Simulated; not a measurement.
## Band gap of rhombohedral A7 As at several levels of theory

No measured gap is used here.

| level (code) | value (eV) | cell (Å³/atom) |
|---|---|---|
| LDA+SOC | 0.00 | 21.52 |
| BLYP | 0.00 | 21.52 |
| PBE-D4 | 0.00 | 20.91 |
| r²SCAN+rVV10 | 0.00 | 21.96 |
| HSE06 | 0.00 | 21.52 |
| r²SCANh | (withheld) | 28.48 |
| Hartree–Fock | (withheld) | 42.62 |

### Question
Some entries are withheld; supply them.

### Answer

- r²SCANh, value (eV): 1.23 (indirect)
- Hartree–Fock, value (eV): 7.54 (indirect)

Computed values are for a static lattice. Levels without +SOC have no spin–orbit coupling; where heavier elements are present it shifts gaps, mostly down, and can invert bands. A gap of zero means that the bands touch or overlap; how far they overlap is not shown.  HSE06: the run warned that the count of filled bands differs between k points. r²SCANh, Hartree–Fock: the cell was relaxed without a dispersion term, and the layers moved far apart (hexagonal c of 15.4 Å and 22.3 Å, against 10.1 Å in PBE-D4). These gaps are therefore those of widely spaced layers, not of arsenic at its real density, and are read on a 10×10×10 k mesh. Values are at the level's own equilibrium cell; LDA+SOC at the measured cell; BLYP at the measured cell; HSE06 at the measured cell. Cutoffs and k meshes differ between the levels. The program's density-functional and Hartree–Fock values are scalar-relativistic unless marked +SOC, with PAW data made under PBE.
